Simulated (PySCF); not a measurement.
# One shape, several levels: C5H11N (piperidine)

Wanted: a comparison of 6 runs (HF/STO-3G, HF/3-21G, B3LYP/6-31G*, PBE0/def2-SVP, TPSS/6-31G**, M06-2X/6-311G**) of C5H11N (piperidine). 

The results are computed with PySCF 2.14.0.

### 1 The system as given

C5H11N: 17 atoms, total charge 0, spin state singlet. SMILES: `C1CCNCC1`. The coordinates come from a PBE0-D4/def2-TZVP relaxation. This is one conformer, not always the lowest.

Some bond lengths: C1–C2 1.523 Å, C2–C3 1.525 Å, C3–N4 1.453 Å, N4–C5 1.453 Å, C1–C6 1.523 Å, C5–C6 1.525 Å, C1–H7 1.094 Å, C1–H8 1.098 Å, C2–H9 1.095 Å, C2–H10 1.098 Å, C3–H11 1.094 Å, C3–H12 1.098 Å, N4–H13 1.014 Å, C5–H14 1.094 Å, C5–H15 1.098 Å, C6–H16 1.095 Å. Some angles: C1–C2–C3 110.5°, C2–C1–C6 110.7°, C2–C3–N4 114.1°, C3–N4–C5 112.1°, N4–C5–C6 114.1°, C1–C6–C5 110.5°, C1–C2–H9 110.7°, C1–C2–H10 109.5°, C3–C2–H9 110.2°, C3–C2–H10 109.1°.

### 2 Energy and gradient at HF/STO-3G (run 1)

Input file input.py:

```python
# piperidine
from pyscf import gto

mol = gto.Mole()
mol.atom = '''
C     -0.360465    -0.333159     2.496838
C      2.209506    -0.737692     1.265833
C      1.899383    -1.479693    -1.501463
N      0.352188     0.257645    -2.959406
C     -2.089999     0.701825    -1.786301
C     -1.936251     1.529318     0.969826
H     -0.143430     0.318287     4.446450
H     -1.359752    -2.148486     2.589662
H      3.286158    -2.187093     2.276648
H      3.313446     1.014594     1.378234
H      3.739390    -1.656118    -2.425256
H      1.004427    -3.348519    -1.605889
H      1.277323     1.923288    -3.159849
H     -3.118653     2.094043    -2.914921
H     -3.168239    -1.066788    -1.903805
H     -3.836919     1.708029     1.768047
H     -1.068130     3.410559     1.065371
'''
mol.basis = 'sto-3g'
mol.unit = 'bohr'
mol.charge = 0
mol.verbose = 4
mol.max_memory = 1860
mol.spin = 0
mol.build()

calc0 = mol.RHF()
calc0.conv_tol = 1e-10
calc0.kernel()
if not calc0.converged:
    calc0 = calc0.newton().run(calc0.mo_coeff, calc0.mo_occ)

etot = calc0.e_tot
print(f'total energy: {etot:.8f} hartree')
grad = calc0.nuc_grad_method().kernel()
dip = calc0.dip_moment()
pop, q = calc0.mulliken_pop()
```

The run is started by

```console
OMP_NUM_THREADS=1 python input.py
```

Log:

```text
PySCF version 2.14.0

[... 69 lines left out ...]
converged SCF energy = -247.208182594236
total energy: -247.20818259 hartree
[... 11 lines left out ...]
Dipole moment(X, Y, Z, Debye):  0.22066,  0.55384,  1.15122
[... 20 lines left out ...]
pop of  3 N 2pz           1.61423
pop of  4 C 1s            1.99212
pop of  4 C 2s            1.16153
pop of  4 C 2px           0.89682
pop of  4 C 2py           1.02133
pop of  4 C 2pz           0.94435
pop of  5 C 1s            1.99202
pop of  5 C 2s            1.17522
pop of  5 C 2px           0.99823
pop of  5 C 2py           0.98013
pop of  5 C 2pz           0.96286
pop of  6 H 1s            0.94660
pop of  7 H 1s            0.95033
pop of  8 H 1s            0.94482
pop of  9 H 1s            0.95374
pop of  10 H 1s           0.93991
pop of  11 H 1s           0.94319
pop of  12 H 1s           0.84890
pop of  13 H 1s           0.93991
pop of  14 H 1s           0.94319
pop of  15 H 1s           0.94482
pop of  16 H 1s           0.95374
 ** Mulliken atomic charges  **
charge of    0C =     -0.09996
charge of    1C =     -0.10846
charge of    2C =     -0.01615
charge of    3N =     -0.34165
charge of    4C =     -0.01615
charge of    5C =     -0.10846
charge of    6H =      0.05340
charge of    7H =      0.04967
charge of    8H =      0.05518
charge of    9H =      0.04626
charge of   10H =      0.06009
charge of   11H =      0.05681
charge of   12H =      0.15110
charge of   13H =      0.06009
charge of   14H =      0.05681
charge of   15H =      0.05518
charge of   16H =      0.04626
```

Wall time 9.3 s (1 thread of Intel Xeon at 2.50GHz (Skylake/Cascade Lake), shared host); peak memory 0.12 GiB.

### 3 Energy and gradient at HF/3-21G (run 2)

Input file run.py:

```python
import pyscf.grad
from pyscf import gto

mol = gto.M(
    atom=[
    ('C', (-0.190750, -0.176300, 1.321270)),
    ('C', (1.169220, -0.390370, 0.669850)),
    ('C', (1.005110, -0.783020, -0.794540)),
    ('N', (0.186370, 0.136340, -1.566050)),
    ('C', (-1.105980, 0.371390, -0.945270)),
    ('C', (-1.024620, 0.809280, 0.513210)),
    ('H', (-0.075900, 0.168430, 2.352960)),
    ('H', (-0.719550, -1.136930, 1.370390)),
    ('H', (1.738960, -1.157360, 1.204750)),
    ('H', (1.753400, 0.536900, 0.729330)),
    ('H', (1.978800, -0.876380, -1.283390)),
    ('H', (0.531520, -1.771960, -0.849800)),
    ('H', (0.675930, 1.017760, -1.672120)),
    ('H', (-1.650320, 1.108120, -1.542510)),
    ('H', (-1.676560, -0.564520, -1.007450)),
    ('H', (-2.030410, 0.903850, 0.935610)),
    ('H', (-0.565230, 1.804790, 0.563770)),
],
    max_memory=1860,
    basis='3-21g',
    verbose=4,
)

mf = mol.RHF()
mf.conv_tol = 1e-10
mf.kernel()
if not mf.converged:
    mf = mf.newton().run(mf.mo_coeff, mf.mo_occ)

etot = mf.e_tot
print(f'total energy: {etot:.8f} hartree')
grad = mf.Gradients().kernel()
dip = mf.dip_moment()
pop, q = mf.mulliken_pop()
```

The run is started by

```console
OMP_NUM_THREADS=1 python run.py
```

Log:

```text
PySCF version 2.14.0

[... 73 lines left out ...]
converged SCF energy = -248.799928387047
total energy: -248.79992839 hartree
[... 11 lines left out ...]
Dipole moment(X, Y, Z, Debye):  0.23386,  0.59369,  1.27164
[... 55 lines left out ...]
pop of  6 H 1s            0.46980
pop of  6 H 2s            0.32074
pop of  7 H 1s            0.46724
pop of  7 H 2s            0.33154
pop of  8 H 1s            0.46823
pop of  8 H 2s            0.32607
pop of  9 H 1s            0.46745
pop of  9 H 2s            0.33794
pop of  10 H 1s           0.47488
pop of  10 H 2s           0.31148
pop of  11 H 1s           0.47187
pop of  11 H 2s           0.31843
pop of  12 H 1s           0.45570
pop of  12 H 2s           0.25570
pop of  13 H 1s           0.47488
pop of  13 H 2s           0.31149
pop of  14 H 1s           0.47187
pop of  14 H 2s           0.31844
pop of  15 H 1s           0.46823
pop of  15 H 2s           0.32606
pop of  16 H 1s           0.46745
pop of  16 H 2s           0.33794
 ** Mulliken atomic charges  **
charge of    0C =     -0.40725
charge of    1C =     -0.43107
charge of    2C =     -0.18946
charge of    3N =     -0.69829
charge of    4C =     -0.18946
charge of    5C =     -0.43107
charge of    6H =      0.20946
charge of    7H =      0.20121
charge of    8H =      0.20571
charge of    9H =      0.19461
charge of   10H =      0.21364
charge of   11H =      0.20970
charge of   12H =      0.28860
charge of   13H =      0.21364
charge of   14H =      0.20970
charge of   15H =      0.20571
charge of   16H =      0.19461
```

It took 12 s on 1 thread of Intel Xeon at 2.50GHz (Skylake/Cascade Lake), shared host; peak memory 0.15 GiB.

Runs 3 to 5 aren't shown in full; the table further down has their settings and results.

### 4 Energy and forces at M06-2X/6-311G(d,p) (run 6)

Input file run.py:

```python
# piperidine
import pyscf.grad
from pyscf import gto, dft

system = gto.Mole()
system.atom = '''
C   -0.190750  -0.176300   1.321270
C    1.169220  -0.390370   0.669850
C    1.005110  -0.783020  -0.794540
N    0.186370   0.136340  -1.566050
C   -1.105980   0.371390  -0.945270
C   -1.024620   0.809280   0.513210
H   -0.075900   0.168430   2.352960
H   -0.719550  -1.136930   1.370390
H    1.738960  -1.157360   1.204750
H    1.753400   0.536900   0.729330
H    1.978800  -0.876380  -1.283390
H    0.531520  -1.771960  -0.849800
H    0.675930   1.017760  -1.672120
H   -1.650320   1.108120  -1.542510
H   -1.676560  -0.564520  -1.007450
H   -2.030410   0.903850   0.935610
H   -0.565230   1.804790   0.563770
'''
system.max_memory = 1860
system.basis = '6-311g**'
system.spin = 0
system.verbose = 4
system.build()

calc0 = dft.RKS(system)
calc0.xc = 'm06-2x'
calc0.conv_tol = 1e-10
calc0.grids.level = 5
calc0.kernel()
if not calc0.converged:
    calc0 = calc0.newton().run(calc0.mo_coeff, calc0.mo_occ)

etot = calc0.e_tot
print('E = %.10f Eh' % etot)
grad = calc0.Gradients().kernel()
calc0.analyze()
```

The run is started by

```console
OMP_NUM_THREADS=1 python run.py
```

Log:

```text
PySCF version 2.14.0

[... 106 lines left out ...]
Two-electron Energy =                  341.718525741001429
[... 17 lines left out ...]
MO #14  energy= -0.522575480670588 occ= 2
[... 15 lines left out ...]
MO #30  energy= 0.146862320860306  occ= 0
[... 15 lines left out ...]
MO #46  energy= 0.418514898576549  occ= 0
[... 15 lines left out ...]
MO #62  energy= 0.661073878550122  occ= 0
[... 15 lines left out ...]
MO #78  energy= 1.20807788869594   occ= 0
[... 15 lines left out ...]
MO #94  energy= 1.60657019412472   occ= 0
[... 15 lines left out ...]
MO #110 energy= 1.92028080328168   occ= 0
[... 15 lines left out ...]
MO #126 energy= 2.43520203341056   occ= 0
[... 15 lines left out ...]
MO #142 energy= 2.77762468335747   occ= 0
[... 15 lines left out ...]
MO #158 energy= 3.81988707492622   occ= 0
[... 15 lines left out ...]
MO #174 energy= 35.6882923292087   occ= 0
[... 155 lines left out ...]
pop of  13 H 2px          0.00029
pop of  13 H 2py          0.00033
pop of  13 H 2pz          0.00032
pop of  14 H 1s           0.89491
pop of  14 H 2s           0.00465
pop of  14 H 3s           0.00261
pop of  14 H 2px          0.00034
pop of  14 H 2py          0.00060
pop of  14 H 2pz          0.00008
pop of  15 H 1s           0.89265
pop of  15 H 2s           0.00496
pop of  15 H 3s           0.00243
pop of  15 H 2px          0.00061
pop of  15 H 2py          0.00006
pop of  15 H 2pz          0.00019
pop of  16 H 1s           0.90280
pop of  16 H 2s           0.00496
pop of  16 H 3s           0.00243
pop of  16 H 2px          0.00013
pop of  16 H 2py          0.00064
pop of  16 H 2pz          0.00006
 ** Mulliken atomic charges  **
charge of    0C =     -0.19091
charge of    1C =     -0.20518
charge of    2C =     -0.09352
charge of    3N =     -0.37930
charge of    4C =     -0.09351
charge of    5C =     -0.20518
charge of    6H =      0.10022
charge of    7H =      0.09216
charge of    8H =      0.09910
charge of    9H =      0.08898
charge of   10H =      0.10424
charge of   11H =      0.09682
charge of   12H =      0.19697
charge of   13H =      0.10423
charge of   14H =      0.09682
charge of   15H =      0.09910
charge of   16H =      0.08898
Dipole moment(X, Y, Z, Debye):  0.21972,  0.53167,  0.99477
```

It took 6.7 min on 1 thread of Intel Xeon at 2.50GHz (Skylake/Cascade Lake), shared host; peak memory 2.4 GiB.

### 5 Overview of the runs

| run | level | Cartesian functions | integration grid | energy (Eh) | dipole moment (D) | HOMO energy (eV) | LUMO energy (eV) | wall time |
| --- | --- | --- | --- | --- | --- | --- | --- | --- |
| 1 | HF/STO-3G | no | – | -247.208183 | 1.30 | -7.79 | 15.53 | 9.3 s |
| 2 | HF/3-21G | no | – | -248.799928 | 1.42 | -9.28 | 6.84 | 12 s |
| 3 | B3LYP/6-31G* (Cartesian functions) | yes | 5 | -251.903023 | 1.14 | -5.63 | 2.27 | 2 min |
| 4 | PBE0/def2-SVP | no | 5 | -251.422793 | 1.08 | -6.04 | 1.74 | 3.2 min |
| 5 | TPSS/6-31G** (spherical functions) | no | 5 | -251.952782 | 1.08 | -4.54 | 1.94 | 4.7 min |
| 6 | M06-2X/6-311G** | no | 5 | -251.846052 | 1.15 | -7.47 | 2.00 | 6.7 min |

### 6 Outcome

```
                       quantity          value
            run 6: total energy  -251.84605 Eh
           run 6: dipole moment         1.15 D
             run 6: HOMO energy       -7.47 eV
             run 6: LUMO energy        2.00 eV
           run 6: HOMO–LUMO gap        9.47 eV
run 6: largest force on an atom     0.321 eV/Å
```

**Reading.** The dipole moment (its size) runs from 1.08 D (PBE0/def2-SVP) to 1.42 D (HF/3-21G). The two ends differ in method and basis. The HOMO–LUMO gap runs from 6.48 eV (TPSS/6-31G**) to 23.32 eV (HF/STO-3G). Totals of different functionals can't be ranked against each other. In run 1 the basis is minimal, so the values are rough. All runs together took 17 min, the longest 6.7 min.
